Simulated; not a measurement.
A nudged elastic band was laid between two geometries of CH5SSi (8 atoms, charge 0, multiplicity 2).

Computed with an electronic-structure code, UKS PBE-D4/def2-SVP.

```json
{
 "movable images": "7",
 "climbing image": "yes",
 "spring": "5.0 eV/Å²",
 "optimiser": "quadratic models (default)",
 "start path": "through a guess of the saddle point",
 "force threshold": "0.03 eV/Å",
 "iteration limit": "60",
 "end points": "relaxed"
}
```

First end point:

```xyz
8
Properties=species:S:1:pos:R:3
C -0.590 0.800 -0.476
Si 1.016 -0.130 -0.066
S 0.675 -1.917 1.116
H -0.352 1.736 -1.023
H -1.131 1.061 0.458
H -1.259 0.189 -1.114
H 1.898 0.702 0.837
H -0.165 -2.498 0.212
```

Last end point:

```xyz
8
Properties=species:S:1:pos:R:3
C -0.574 0.828 -0.438
Si 1.013 -0.017 0.177
S 0.670 -2.059 0.826
H -0.978 0.320 -1.337
H -0.361 1.883 -0.705
H -1.350 0.810 0.355
H 1.522 0.650 1.433
H 0.150 -2.471 -0.366
```

(1) Which bonds break or form, and what moves?

(2) Give the energies along the band, and the barrier.

(3) What is the geometry of the highest image?

(4) What are the harmonic wavenumbers there?

## Answers

(1) No bond is made or broken. The dihedral H6–C1–Si2–S3 goes from -64 to 57°. The two ends are copies of one structure, up to a mirror image or an exchange of like atoms.

(2) The run converged. The highest image is number 4 of 0 to 8, 0.052 eV above the ends, which have the same energy within 2 meV. A vibrational analysis at the climbing image gives one clearly imaginary mode, 143i cm⁻¹: a first-order saddle point.

```csv
image,path coordinate (Å),energy (eV),dihedral H6–C1–Si2–S3 (°)
0,0.00,0.000,-64
1,0.41,0.007,-49
2,0.82,0.026,-34
3,1.23,0.045,-18
4,1.64,0.052,-3
5,2.04,0.044,13
6,2.45,0.026,28
7,2.86,0.007,43
8,3.27,0.000,57
```

(3) 
```xyz
8
Properties=species:S:1:pos:R:3
C -0.585 0.828 -0.450
Si 1.025 -0.043 0.096
S 0.690 -2.032 0.897
H -0.542 1.133 -1.514
H -0.744 1.736 0.167
H -1.455 0.154 -0.313
H 1.668 0.664 1.266
H 0.036 -2.496 -0.206
```

(4) 143i, 175, 247, 473, 510, 605, 657, 746, 791, 824, 1191, 1372, 1381, 2121, 2609, 2975, 3078, 3086 cm⁻¹.

Time of the run: 63 s on 2 threads of Arm Neoverse V2, with other jobs on the host, peak memory 0.17 GiB.
